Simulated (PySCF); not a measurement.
## Electronic absorption of ethyl vinyl sulfide

Ethyl vinyl sulfide, C4H8S.
Cartesian coordinates in Å at the GFN2-xTB level; atoms count from 1:
```xyz
13
C4H8S angstrom
C      1.8196    0.7316    0.0669
C      1.6139   -0.3852    0.7452
S      0.2853   -1.5165    0.6255
C     -0.8452   -0.7661   -0.5965
C     -1.6717    0.3574    0.0007
H      1.1466    1.1034   -0.6851
H      2.7002    1.3229    0.2491
H      2.3142   -0.7326    1.4898
H     -0.2447   -0.4338   -1.4422
H     -1.4816   -1.5895   -0.9195
H     -2.3342    0.7747   -0.7556
H     -1.0307    1.1503    0.3799
H     -2.2761   -0.0161    0.8241
```

Theory: PySCF 2.14.0, density-fitted response routines, TDDFT B3LYP/def2-SVPD, vertical, gas phase, core orbitals frozen in the response.

```
state  E (eV)  λ (nm)  ν̃ (cm⁻¹)       f  main configurations (H = HOMO, L = LUMO)
   S1    5.29   234.3      42680  0.0061                               H→L+1 (89%)
   S2    5.48   226.4      44180   0.181                                 H→L (87%)
   S3    5.76   215.4      46430   0.011                               H→L+2 (93%)
   S4    6.06   204.8      48840   0.019                               H→L+3 (96%)
   S5    6.43   192.7      51880   0.021                  H→L+4 (52%), H→L+5 (35%)
   S6    6.70   185.1      54040   0.010     H→L+5 (52%), H→L+6 (27%), H→L+4 (17%)
   S7    6.73   184.3      54270  0.0059      H→L+6 (65%), H→L+4 (22%), H→L+5 (8%)
   S8    7.14   173.6      57590   0.029                               H→L+7 (96%)
```

Triplets, Tamm–Dancoff:

| state | E (eV) | λ (nm) | main configurations (H = HOMO, L = LUMO) |
| --- | --- | --- | --- |
| T1 | 3.88 | 319.7 | H→L (90%) |
| T2 | 5.02 | 247.1 | H→L+1 (81%) |
| T3 | 5.65 | 219.3 | H→L+2 (88%), H→L+1 (9%) |

The lowest singlet lies at 5.29 eV (234 nm, ultraviolet) and is weak; its leading configuration is HOMO→LUMO+1 (89%). The strongest level in the table is S2 at 5.48 eV (226 nm, f = 0.181). Löwdin shares by element: HOMO sulfur 48%, carbon 43% or more; LUMO carbon 62% or more, sulfur 12%, hydrogen 6% or more (atoms not listed hold the other 19%). The oscillator strengths of these states sum to 0.284; summed over the whole spectrum of an exact calculation they would give the number of electrons, 48 (Thomas–Reiche–Kuhn). Of the 8 states listed, 6 reach f = 0.01 and none stays under 0.0005. Orbital energies (eV): HOMO-3 -9.50, HOMO-2 -8.74, HOMO-1 -8.67, HOMO -6.01, LUMO -0.10, LUMO+1 0.29, LUMO+2 0.71. Singlets were solved by full linear response, triplets in the Tamm–Dancoff approximation.

One conformer stands for the species.

Time and hardware: the TDDFT B3LYP/def2-SVPD run behind this (13 atoms in its input) took 18 s on one thread (processor not recorded).
